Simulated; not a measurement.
# Relaxing In₃Cl₂

These are results of DFT PBE, scalar-relativistic, plane waves, PAW, not measurements. Cutoff 420 eV, Γ-centred k mesh, Gaussian smearing, no spin polarisation in the final step.

The start puts In₃Cl₂ on the anti-tetradymite structure type (R-3m, No. 166), with Cl in place of Bi, In in place of Te, at a guessed volume.

```xyz
5
Lattice="1.9883 1.1480 9.2169 -1.9883 1.1480 9.2169 0.0000 -2.2959 9.2169" Properties=species:S:1:pos:R:3 pbc="T T T"
In    0.0000    0.0000    0.0000
In    0.0000    0.0000    5.7928
In    0.0000    0.0000   21.8578
Cl    0.0000    0.0000   11.0602
Cl    0.0000    0.0000   16.5903
```

Cell and atoms relax at zero pressure; the relaxation can't lower the symmetry of the start. After a coarse first stage the cell is made exact in the group found at 0.06 Å.

The zero of energy is the elements' standard structures at the same level (Cl₂ as a molecule); no fitted shifts are applied.

**Question.** Which crystal results?

**Answer.** Conventional cell: a = 3.702 Å, c = 35.756 Å. Around In on Wyckoff site a (1 atom of the primitive cell) lie 6 Cl at 3.21 Å and 6 In at 3.70 Å; around In on Wyckoff site c (2 atoms of the primitive cell) lie 3 Cl at 3.02 Å and 9 In at 3.58–3.70 Å; around Cl lie 3 In at 3.02 Å, 3 In at 3.21 Å and 6 Cl at 3.70 Å.

```xyz
5
Lattice="1.8512 1.0688 11.9186 -1.8512 1.0688 11.9186 0.0000 -2.1376 11.9186" Properties=species:S:1:pos:R:3 pbc="T T T"
In    0.0000    0.0000    0.0000
In    0.0000    0.0000    7.3957
In    0.0000    0.0000   28.3601
Cl    0.0000    0.0000   14.3097
Cl    0.0000    0.0000   21.4461
```

**Question.** What are its volume, energy, density and gap?

**Answer.** The volume per atom is 28.30 Å³, the density is 4.87 g/cm³ and the energy over the elements is -0.56 eV/atom. The gap on the 12×12×12 mesh is 0 eV (a metal).

The final run used a 12×12×12 mesh on its 5-atom cell and 0.10 eV smearing. The k mesh leaves about 4 meV/atom of noise in metals. Symmetry constrained the relaxation, so the result can be a saddle point. The steps took of the order of 2.7 core-minutes in all.